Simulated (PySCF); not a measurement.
Calibrating a computed proton affinity (−ΔH)

Energies: ωB97X-D3(BJ)/def2-TZVP (PySCF, density fitting, integration grid level 2) on PBE0-D3(BJ)/def2-SVP structures. Thermal corrections: PBE0-D3(BJ)/def2-SVP frequencies, unscaled, ideal gas at 298.15 K and 1 bar, quasi-RRHO entropy.

```tsv
molecule	computed / kJ/mol	measured / kJ/mol
formic acid, `O=CO` (CH2O2)	754	742
`CO` (CH4O)	762	754
isobutyraldehyde, `CC(C)C=O` (C4H8O)	803	797
2,5-dihydrofuran, `C1=CCOC1` (C4H6O)	816	823
oxetane, `C1COC1` (C3H6O)	825	?
methyl acrylate, `C=CC(=O)OC` (C4H6O2)	836	826
```

Problem. Fit a straight line to the complete rows and predict the measured value of oxetane, `C1COC1` (C3H6O).

Solution. measured = -73.4 + 1.085·computed (5 points, rms 6 kJ/mol, correlation 0.984). At 825 this gives 822 kJ/mol; the measured value is 801 kJ/mol, so the fit is off by 21.

Measured values: NIST Chemistry WebBook, evaluated or the median of agreeing entries.

(oxetane) Structures, frequencies and single points took 3.8 min of wall time on 1 thread of Arm Neoverse V1 (shared host), launched as `OMP_NUM_THREADS=1 python redox_run.py task.json out`.
